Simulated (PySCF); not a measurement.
# MP2/STO-3G run of BNH4 (BH2(NH2))

Aim: the vertical ionisation energy of BNH4 (BH2(NH2)) at MP2/STO-3G, from 2 runs. The job is set up through a Python script.

The calculation is run with PySCF 2.14.0.

6 further runs of the same task are left out: 6 set aside as unsound or not needed.

**1. Starting point**

The species is BNH4 (6 atoms), meant as a singlet with charge 0. As SMILES, `[H]B([H])N`. The shape is that of a GFN2-xTB optimisation.

Bond lengths: B1–N4 1.378 Å, B1–H2 1.171 Å, B1–H3 1.171 Å, N4–H5 1.007 Å, N4–H6 1.007 Å. Angles: B1–N4–H5 123.8°, B1–N4–H6 123.7°, H2–B1–N4 118.8°, H3–B1–N4 119.0°, H5–N4–H6 112.5°, H2–B1–H3 122.1°.

**2. A single-point energy at MP2/STO-3G**

Input file input.py:

```python
from pyscf import gto, mp

system = gto.M(
    atom='''
B      0.646192     1.124671     0.006898
H      2.513544     1.274242     1.185690
H     -0.148532     2.828580    -1.160500
N     -0.652693    -1.131417    -0.007313
H     -2.266349    -1.418391    -0.973322
H     -0.092181    -2.677666     0.948567
''',
    charge=0,
    unit='bohr',
    max_memory=1860,
    verbose=4,
    spin=0,
    basis='sto-3g',
)

mf = system.RHF()
mf.conv_tol = 1e-10
mf.kernel()
if not mf.converged:
    mf = mf.newton().run(mf.mo_coeff, mf.mo_occ)

pt = mp.MP2(mf, frozen=2).run()
e_final = pt.e_tot
print('E = %.10f Eh' % e_final)
```

The run is started by

```
$ OMP_NUM_THREADS=1 python input.py
```

Log:

```text
PySCF version 2.14.0

[INPUT] num. atoms = 6
[INPUT] num. electrons = 16
[INPUT] charge = 0
[INPUT] spin (= nelec alpha-beta = 2S) = 0
[INPUT] symmetry False subgroup None
[INPUT] Mole.unit = bohr
[INPUT] Symbol           X                Y                Z      unit          X                Y                Z       unit  Magmom
[INPUT]  1 B      0.341950080279   0.595150262983   0.003650264401 AA    0.646192000000   1.124671000000   0.006898000000 Bohr   0.0
[INPUT]  2 H      1.330110203445   0.674299827597   0.627440127216 AA    2.513544000000   1.274242000000   1.185690000000 Bohr   0.0
[INPUT]  3 H     -0.078599749492   1.496820075264  -0.614110153273 AA   -0.148532000000   2.828580000000  -1.160500000000 Bohr   0.0
[INPUT]  4 N     -0.345390261327  -0.598720092447  -0.003869872943 AA   -0.652693000000  -1.131417000000  -0.007313000000 Bohr   0.0
[INPUT]  5 H     -1.199300242791  -0.750580193374  -0.515059821287 AA   -2.266349000000  -1.418391000000  -0.973322000000 Bohr   0.0
[INPUT]  6 H     -0.048780084480  -1.416959825655   0.501960039431 AA   -0.092181000000  -2.677666000000   0.948567000000 Bohr   0.0

nuclear repulsion = 32.535471851041
number of shells = 10
number of NR pGTOs = 42
number of NR cGTOs = 14
basis = sto-3g
ecp = {}

******** <class 'pyscf.scf.hf.RHF'> ********
method = RHF
initial guess = minao
damping factor = 0
level_shift factor = 0
DIIS = <class 'pyscf.scf.diis.CDIIS'>
diis_start_cycle = 1
diis_space = 8
diis_damp = 0
SCF conv_tol = 1e-10
SCF conv_tol_grad = None
SCF max_cycles = 50
direct_scf = True
direct_scf_tol = 1e-13
Set gradient conv threshold to 1e-05
Initial guess from minao.
init E= -80.555764456951
  HOMO = -0.285134080301295  LUMO = 0.210363789750755  gap/eV = 13.48318
cycle= 1 E= -80.4430729317399  delta_E= 0.113  |g|= 0.238  |ddm|= 2.65
  HOMO = -0.341403995438137  LUMO = 0.346744825992002  gap/eV = 18.72548
cycle= 2 E= -80.4635270872175  delta_E= -0.0205  |g|= 0.0666  |ddm|= 0.39
  HOMO = -0.387720543131501  LUMO = 0.339013344062456  gap/eV = 19.77544
cycle= 3 E= -80.4651992180313  delta_E= -0.00167  |g|= 0.0206  |ddm|= 0.104
  HOMO = -0.380374246992343  LUMO = 0.337599011166323  gap/eV = 19.53705
cycle= 4 E= -80.4653648633589  delta_E= -0.000166  |g|= 0.00231  |ddm|= 0.0356
  HOMO = -0.379685619596208  LUMO = 0.338471584670587  gap/eV = 19.54205
cycle= 5 E= -80.4653688624327  delta_E= -4e-06  |g|= 0.000781  |ddm|= 0.00527
  HOMO = -0.379782953701492  LUMO = 0.338243207179172  gap/eV = 19.53849
cycle= 6 E= -80.4653693155602  delta_E= -4.53e-07  |g|= 8.15e-05  |ddm|= 0.0023
  HOMO = -0.379773655330832  LUMO = 0.33825656662075  gap/eV = 19.53860
cycle= 7 E= -80.4653693195186  delta_E= -3.96e-09  |g|= 6.3e-06  |ddm|= 0.000205
  HOMO = -0.379774190569434  LUMO = 0.338256475681576  gap/eV = 19.53861
cycle= 8 E= -80.465369319539  delta_E= -2.04e-11  |g|= 8.87e-07  |ddm|= 1.25e-05
  HOMO = -0.379774171903621  LUMO = 0.338256479638111  gap/eV = 19.53861
Extra cycle  E= -80.4653693195393  delta_E= -3.13e-13  |g|= 2.69e-07  |ddm|= 1.43e-06
converged SCF energy = -80.4653693195393

******** <class 'pyscf.mp.mp2.RMP2'> ********
nocc = 6, nmo = 12
frozen orbitals 2
E(RMP2) = -80.555316429099  E_corr = -0.0899471095597336
E(SCS-RMP2) = -80.5635674499128  E_corr = -0.0981981303735306
E_corr(same-spin) = -0.0112366166517113
E_corr(oppo-spin) = -0.0787104929080224
E = -80.5553164291 Eh
```

Run time: 0.56 s. Hardware: 1 thread of Arm Neoverse V2, shared host; peak memory 0.12 GiB.

**3. The doublet cation, same level**

Input file mol.xyz:

```xyz
6

B      0.341950     0.595150     0.003650
H      1.330110     0.674300     0.627440
H     -0.078600     1.496820    -0.614110
N     -0.345390    -0.598720    -0.003870
H     -1.199300    -0.750580    -0.515060
H     -0.048780    -1.416960     0.501960
```

Input file run.py:

```python
from pyscf import gto, scf, mp

molecule = gto.M(
    atom='mol.xyz',
    basis='sto-3g',
    verbose=3,
    charge=1,
    max_memory=1860,
    spin=1,
)

mf = scf.UHF(molecule)
mf.conv_tol = 1e-10
mf.kernel()
if not mf.converged:
    mf = mf.newton().run(mf.mo_coeff, mf.mo_occ)

pt = mp.MP2(mf, frozen=2).run()
e_final = pt.e_tot
print(f'total energy: {e_final:.8f} hartree')
```

The run is started by

```
$ OMP_NUM_THREADS=1 python run.py
```

Log:

```text
converged SCF energy = -80.1627876135009  <S^2> = 0.75794323  2S+1 = 2.0079275
E(UMP2) = -80.2293414454315  E_corr = -0.0665538319305731
E(SCS-UMP2) = -80.2375669681949  E_corr = -0.0747793546939856
total energy: -80.22934145 hartree
```

Run time: 0.56 s. Hardware: 1 thread of Arm Neoverse V2, shared host; peak memory 0.12 GiB.

**4. Summary of results**

Level: MP2/STO-3G, 2 core orbitals frozen.

| quantity | value |
| --- | --- |
| singlet BNH4: total energy | -80.55532 Eh |
| singlet BNH4: dipole moment (Hartree–Fock density) | 1.75 D |
| singlet BNH4: HOMO energy (Hartree–Fock orbitals) | -10.33 eV |
| singlet BNH4: LUMO energy (Hartree–Fock orbitals) | 9.20 eV |
| singlet BNH4: HOMO–LUMO gap (Hartree–Fock orbitals) | 19.54 eV |
| singlet BNH4: correlation energy (2 core orbitals frozen) | -89.9 mEh |
| doublet cation: total energy | -80.22934 Eh |
| doublet cation: HOMO energy (Hartree–Fock orbitals) (highest over α and β) | -19.70 eV |
| doublet cation: LUMO energy (Hartree–Fock orbitals) (lowest over α and β) | -6.62 eV |
| doublet cation: correlation energy (2 core orbitals frozen) | -66.6 mEh |
| doublet cation: ⟨S²⟩ of the reference determinant | 0.758 |
| vertical ionisation energy (to the doublet cation) | 8.870 eV |

**Reading.** Removing an electron at fixed nuclei costs 8.87 eV (205 kcal/mol). In a minimal basis such a difference can be off by several eV, whatever the method. Mulliken charges (singlet BNH4) of the mean-field density run from -0.49 on N4 to +0.27 on B1. Mulliken charges (doublet cation) of the mean-field density run from -0.21 on N4 to +0.42 on B1.
